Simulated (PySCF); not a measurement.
# F2: spin, charge, geometry and surroundings

Aim: change spin, charge, geometry, field or solvent of F2, one at a time, and compare with the base run.

Method: method and basis as typed in the scripts; program: PySCF 2.14.0.

**1. The system as given**

F2: 2 atoms, charge 0, spin multiplicity 1.

Bond lengths: F1–F2 1.230 Å.

**2. The run that the others are compared with**

File input.py:

```python
from pyscf import gto, scf

mol = gto.M(
    atom='F 0 0 0; F 0 0 1.23',
    basis='jorge-dzp',
    charge=0,
    spin=0,
    verbose=4,
)
mf = scf.UHF(mol)
mf.kernel()
mf.dip_moment()
print('orbital energies (hartree):', [e[max(0, n-3):n+3].round(4) for e, n in zip(mf.mo_energy, mol.nelec)])
```

The run is started by

```bash
$ OMP_NUM_THREADS=1 python input.py
```

The log of this run is left out.

In short: E(SCF) = -198.712184 Eh, 8 cycles, μ = 0.00 D.

The bond length is a typed value, not an optimised one.

**3. Electric field 0.01 a.u.**

Variant 1 changes electric field: none → 0.01 a.u.

Changes to input.py since step 2:

```diff
@@ -10,2 +10,7 @@
 mf = scf.UHF(mol)
+field = 0.01  # electric field along z, atomic units
+h = mf.get_hcore() + field*mol.intor('int1e_r')[2]
+mf.get_hcore = lambda *args: h
+e_nuc = mol.energy_nuc() - field*mol.atom_charges() @ mol.atom_coords()[:, 2]
+mf.energy_nuc = lambda *args: e_nuc
 mf.kernel()
```

The run is started by

```bash
$ OMP_NUM_THREADS=1 python input.py
```

The program printed:

```text
PySCF version 2.14.0

[INPUT] verbose = 4
[INPUT] num. atoms = 2
[INPUT] num. electrons = 18
[INPUT] charge = 0
[INPUT] spin (= nelec alpha-beta = 2S) = 0
[INPUT] symmetry False subgroup None
[INPUT] Mole.unit = angstrom
[INPUT] Symbol           X                Y                Z      unit          X                Y                Z       unit  Magmom
[INPUT]  1 F      0.000000000000   0.000000000000   0.000000000000 AA    0.000000000000   0.000000000000   0.000000000000 Bohr   0.0
[INPUT]  2 F      0.000000000000   0.000000000000   1.230000000000 AA    0.000000000000   0.000000000000   2.324363133215 Bohr   0.0

nuclear repulsion = 34.8482553532683
number of shells = 14
number of NR pGTOs = 58
number of NR cGTOs = 30
basis = jorge-dzp
ecp = {}

******** <class 'pyscf.scf.uhf.UHF'> ********
method = UHF
initial guess = minao
damping factor = 0
level_shift factor = 0
DIIS = <class 'pyscf.scf.diis.CDIIS'>
diis_start_cycle = 1
diis_space = 8
diis_damp = 0
SCF conv_tol = 1e-09
SCF conv_tol_grad = None
SCF max_cycles = 50
direct_scf = True
direct_scf_tol = 1e-13
number electrons alpha = 9  beta = 9
Set gradient conv threshold to 3.16228e-05
init E= -199.030336021133
[... the frontier-level lines of each cycle are left out ...]
cycle= 1 E= -198.685252612538  delta_E= 0.345  |g|= 0.312  |ddm|= 1.16
cycle= 2 E= -198.710401663355  delta_E= -0.0251  |g|= 0.0907  |ddm|=  0.2
cycle= 3 E= -198.712492891024  delta_E= -0.00209  |g|= 0.0136  |ddm|= 0.0559
cycle= 4 E= -198.712576895968  delta_E= -8.4e-05  |g|= 0.00428  |ddm|= 0.0108
cycle= 5 E= -198.712585907056  delta_E= -9.01e-06  |g|= 0.00115  |ddm|= 0.00425
cycle= 6 E= -198.712586349303  delta_E= -4.42e-07  |g|= 0.000326  |ddm|= 0.000791
cycle= 7 E= -198.712586409497  delta_E= -6.02e-08  |g|= 7.2e-05  |ddm|= 0.000303
cycle= 8 E= -198.712586414258  delta_E= -4.76e-09  |g|= 1.19e-05  |ddm|= 0.000104
cycle= 9 E= -198.712586414387  delta_E= -1.29e-10  |g|= 1.87e-06  |ddm|= 1.88e-05
Extra cycle  E= -198.71258641439  delta_E= -2.73e-12  |g|= 9.86e-07  |ddm|= 1.87e-06
converged SCF energy = -198.71258641439  <S^2> = 1.9531043e-11  2S+1 = 1
Dipole moment(X, Y, Z, Debye):  0.00000, -0.00000,  0.20448
orbital energies (hartree): [array([-0.812 , -0.6123, -0.6123,  0.2735,  0.8998,  0.9701]), array([-0.812 , -0.6123, -0.6123,  0.2735,  0.8998,  0.9701])]
```

Wall time 0.68 s (1 thread of Arm Neoverse V2, shared host); peak memory 0.14 GiB.

Outcome: E(SCF) = -198.712586 Eh (-0.0109 eV from the base), 9 cycles, μ = 0.20 D.

**4. Bond 1.144 Å**

Variant 2 changes bond length: 1.23 Å → 1.144 Å.

Changes to input.py since step 2:

```diff
@@ -3,3 +3,3 @@
 mol = gto.M(
-    atom='F 0 0 0; F 0 0 1.23',
+    atom='F 0 0 0; F 0 0 1.144',
     basis='jorge-dzp',
```

The run is started by

```bash
$ OMP_NUM_THREADS=1 python input.py
```

The program printed:

```text
PySCF version 2.14.0

[INPUT] verbose = 4
[INPUT] num. atoms = 2
[INPUT] num. electrons = 18
[INPUT] charge = 0
[INPUT] spin (= nelec alpha-beta = 2S) = 0
[INPUT] symmetry False subgroup None
[INPUT] Mole.unit = angstrom
[INPUT] Symbol           X                Y                Z      unit          X                Y                Z       unit  Magmom
[INPUT]  1 F      0.000000000000   0.000000000000   0.000000000000 AA    0.000000000000   0.000000000000   0.000000000000 Bohr   0.0
[INPUT]  2 F      0.000000000000   0.000000000000   1.144000000000 AA    0.000000000000   0.000000000000   2.161846686502 Bohr   0.0

nuclear repulsion = 37.4679668570979
number of shells = 14
number of NR pGTOs = 58
number of NR cGTOs = 30
basis = jorge-dzp
ecp = {}

******** <class 'pyscf.scf.uhf.UHF'> ********
method = UHF
initial guess = minao
damping factor = 0
level_shift factor = 0
DIIS = <class 'pyscf.scf.diis.CDIIS'>
diis_start_cycle = 1
diis_space = 8
diis_damp = 0
SCF conv_tol = 1e-09
SCF conv_tol_grad = None
SCF max_cycles = 50
direct_scf = True
direct_scf_tol = 1e-13
number electrons alpha = 9  beta = 9
Set gradient conv threshold to 3.16228e-05
init E= -199.398039183138
[... the frontier-level lines of each cycle are left out ...]
cycle= 1 E= -198.63712666927  delta_E= 0.761  |g|= 0.353  |ddm|= 1.24
cycle= 2 E= -198.667984923462  delta_E= -0.0309  |g|= 0.103  |ddm|= 0.231
cycle= 3 E= -198.670639684841  delta_E= -0.00265  |g|= 0.0149  |ddm|= 0.0665
cycle= 4 E= -198.670732097524  delta_E= -9.24e-05  |g|= 0.00428  |ddm|= 0.0119
cycle= 5 E= -198.670740488316  delta_E= -8.39e-06  |g|= 0.000455  |ddm|= 0.00438
cycle= 6 E= -198.670740605816  delta_E= -1.18e-07  |g|= 8.23e-05  |ddm|= 0.000456
cycle= 7 E= -198.670740611355  delta_E= -5.54e-09  |g|= 2.22e-05  |ddm|= 0.000104
cycle= 8 E= -198.670740611797  delta_E= -4.41e-10  |g|= 2.54e-06  |ddm|= 3.6e-05
Extra cycle  E= -198.670740611801  delta_E= -4.38e-12  |g|= 1.16e-06  |ddm|= 2.67e-06
converged SCF energy = -198.670740611801  <S^2> = 2.772893e-12  2S+1 = 1
Dipole moment(X, Y, Z, Debye):  0.00000,  0.00000, -0.00000
orbital energies (hartree): [array([-0.8603, -0.5929, -0.5929,  0.3751,  0.9116,  0.9612]), array([-0.8603, -0.5929, -0.5929,  0.3751,  0.9116,  0.9612])]
```

Wall time 0.67 s (1 thread of Arm Neoverse V2, shared host).

This run: E(SCF) = -198.670741 Eh (+1.1277 eV from the base), 8 cycles, μ = 0.00 D.

**5. Triplet**

Variant 3 changes spin (2S): 0 → 2.

Changes to input.py since step 2:

```diff
@@ -6,3 +6,3 @@
     charge=0,
-    spin=0,
+    spin=2,
     verbose=4,
```

The run is started by

```bash
$ OMP_NUM_THREADS=1 python input.py
```

The program printed:

```text
PySCF version 2.14.0

[INPUT] verbose = 4
[INPUT] num. atoms = 2
[INPUT] num. electrons = 18
[INPUT] charge = 0
[INPUT] spin (= nelec alpha-beta = 2S) = 2
[INPUT] symmetry False subgroup None
[INPUT] Mole.unit = angstrom
[INPUT] Symbol           X                Y                Z      unit          X                Y                Z       unit  Magmom
[INPUT]  1 F      0.000000000000   0.000000000000   0.000000000000 AA    0.000000000000   0.000000000000   0.000000000000 Bohr   0.0
[INPUT]  2 F      0.000000000000   0.000000000000   1.230000000000 AA    0.000000000000   0.000000000000   2.324363133215 Bohr   0.0

nuclear repulsion = 34.8482553532683
number of shells = 14
number of NR pGTOs = 58
number of NR cGTOs = 30
basis = jorge-dzp
ecp = {}

******** <class 'pyscf.scf.uhf.UHF'> ********
method = UHF
initial guess = minao
damping factor = 0
level_shift factor = 0
DIIS = <class 'pyscf.scf.diis.CDIIS'>
diis_start_cycle = 1
diis_space = 8
diis_damp = 0
SCF conv_tol = 1e-09
SCF conv_tol_grad = None
SCF max_cycles = 50
direct_scf = True
direct_scf_tol = 1e-13
number electrons alpha = 10  beta = 8
Set gradient conv threshold to 3.16228e-05
init E= -198.975883144177
[... the frontier-level lines of each cycle are left out ...]

cycle= 1 E= -198.454208866081  delta_E= 0.522  |g|= 0.259  |ddm|= 1.89
cycle= 2 E= -198.483393204365  delta_E= -0.0292  |g|= 0.0881  |ddm|= 0.444
cycle= 3 E= -198.487504069409  delta_E= -0.00411  |g|= 0.0341  |ddm|= 0.0939
cycle= 4 E= -198.488415519087  delta_E= -0.000911  |g|= 0.01  |ddm|= 0.0849
cycle= 5 E= -198.488498204124  delta_E= -8.27e-05  |g|= 0.00285  |ddm|= 0.0183
cycle= 6 E= -198.488505324855  delta_E= -7.12e-06  |g|= 0.000425  |ddm|= 0.00608
cycle= 7 E= -198.48850547802  delta_E= -1.53e-07  |g|= 6.52e-05  |ddm|= 0.000691
cycle= 8 E= -198.488505481413  delta_E= -3.39e-09  |g|= 1.02e-05  |ddm|= 0.000112
cycle= 9 E= -198.488505481481  delta_E= -6.8e-11  |g|= 1.16e-06  |ddm|= 1.36e-05
Extra cycle  E= -198.488505481481  delta_E= -7.39e-13  |g|= 3.84e-07  |ddm|= 1.28e-06
converged SCF energy = -198.488505481481  <S^2> = 2.0297483  2S+1 = 3.0197671
Dipole moment(X, Y, Z, Debye): -0.00000,  0.00000,  0.00000
orbital energies (hartree): [array([-0.7206, -0.6536, -0.4213,  0.8069,  0.9186,  0.9516]), array([-0.7496, -0.6042, -0.5732,  0.0246,  0.3641,  0.9416])]
```

Run time: 0.67 s. Hardware: 1 thread of Arm Neoverse V2, shared host.

This run: E(SCF) = -198.488505 Eh (+6.0866 eV from the base), 9 cycles, ⟨S²⟩ = 2.030, μ = 0.00 D.

This is not the lowest spin state: the same input with spin=0 ends 6.09 eV lower.

**6. Electric field 0.001 a.u.**

Variant 4 changes electric field: none → 0.001 a.u.

Changes to input.py since step 2:

```diff
@@ -10,2 +10,7 @@
 mf = scf.UHF(mol)
+field = 0.001  # electric field along z, atomic units
+h = mf.get_hcore() + field*mol.intor('int1e_r')[2]
+mf.get_hcore = lambda *args: h
+e_nuc = mol.energy_nuc() - field*mol.atom_charges() @ mol.atom_coords()[:, 2]
+mf.energy_nuc = lambda *args: e_nuc
 mf.kernel()
```

The run is started by

```bash
$ OMP_NUM_THREADS=1 python input.py
```

The program printed:

```text
PySCF version 2.14.0

[INPUT] verbose = 4
[INPUT] num. atoms = 2
[INPUT] num. electrons = 18
[INPUT] charge = 0
[INPUT] spin (= nelec alpha-beta = 2S) = 0
[INPUT] symmetry False subgroup None
[INPUT] Mole.unit = angstrom
[INPUT] Symbol           X                Y                Z      unit          X                Y                Z       unit  Magmom
[INPUT]  1 F      0.000000000000   0.000000000000   0.000000000000 AA    0.000000000000   0.000000000000   0.000000000000 Bohr   0.0
[INPUT]  2 F      0.000000000000   0.000000000000   1.230000000000 AA    0.000000000000   0.000000000000   2.324363133215 Bohr   0.0

nuclear repulsion = 34.8482553532683
number of shells = 14
number of NR pGTOs = 58
number of NR cGTOs = 30
basis = jorge-dzp
ecp = {}

******** <class 'pyscf.scf.uhf.UHF'> ********
method = UHF
initial guess = minao
damping factor = 0
level_shift factor = 0
DIIS = <class 'pyscf.scf.diis.CDIIS'>
diis_start_cycle = 1
diis_space = 8
diis_damp = 0
SCF conv_tol = 1e-09
SCF conv_tol_grad = None
SCF max_cycles = 50
direct_scf = True
direct_scf_tol = 1e-13
number electrons alpha = 9  beta = 9
Set gradient conv threshold to 3.16228e-05
init E= -199.030335676478
[... the frontier-level lines of each cycle are left out ...]
cycle= 1 E= -198.684914440206  delta_E= 0.345  |g|= 0.312  |ddm|= 1.16
cycle= 2 E= -198.71002256025  delta_E= -0.0251  |g|= 0.0905  |ddm|=  0.2
cycle= 3 E= -198.712098332314  delta_E= -0.00208  |g|= 0.0133  |ddm|= 0.0556
cycle= 4 E= -198.712179741947  delta_E= -8.14e-05  |g|= 0.00407  |ddm|= 0.0106
cycle= 5 E= -198.712188042774  delta_E= -8.3e-06  |g|= 0.000496  |ddm|= 0.00402
cycle= 6 E= -198.71218817616  delta_E= -1.33e-07  |g|= 0.000138  |ddm|= 0.000482
cycle= 7 E= -198.712188184195  delta_E= -8.04e-09  |g|= 6.09e-05  |ddm|= 0.000101
cycle= 8 E= -198.712188186797  delta_E= -2.6e-09  |g|= 1.27e-05  |ddm|= 6.79e-05
cycle= 9 E= -198.712188186944  delta_E= -1.46e-10  |g|= 1.29e-06  |ddm|= 1.99e-05
Extra cycle  E= -198.712188186945  delta_E= -1.22e-12  |g|= 5.78e-07  |ddm|= 1.3e-06
converged SCF energy = -198.712188186945  <S^2> = 8.4199314e-13  2S+1 = 1
Dipole moment(X, Y, Z, Debye):  0.00000,  0.00000,  0.02045
orbital energies (hartree): [array([-0.8224, -0.6228, -0.6228,  0.263 ,  0.8904,  0.9602]), array([-0.8224, -0.6228, -0.6228,  0.263 ,  0.8904,  0.9602])]
```

Run time: 0.69 s. Hardware: 1 thread of Arm Neoverse V2, shared host.

Result: E(SCF) = -198.712188 Eh (-0.0001 eV from the base), 9 cycles, μ = 0.02 D.

**7. Comparison**

```csv
run,E(SCF) (hartree),from base (eV),cycles,"gap, α spin (eV)"
base,-198.712184,0,8,24.11
electric field 0.01 a.u.,-198.712586,-0.0109,9,24.10
bond 1.144 Å,-198.670741,+1.1277,8,26.34
triplet,-198.488505,+6.0866,9,33.42
electric field 0.001 a.u.,-198.712188,-0.0001,9,24.10
```

The largest comparable shift of the SCF energy, +6.087 eV, comes with the run “triplet”. The triplet solution found lies 6.09 eV above the base singlet at this geometry and level. 
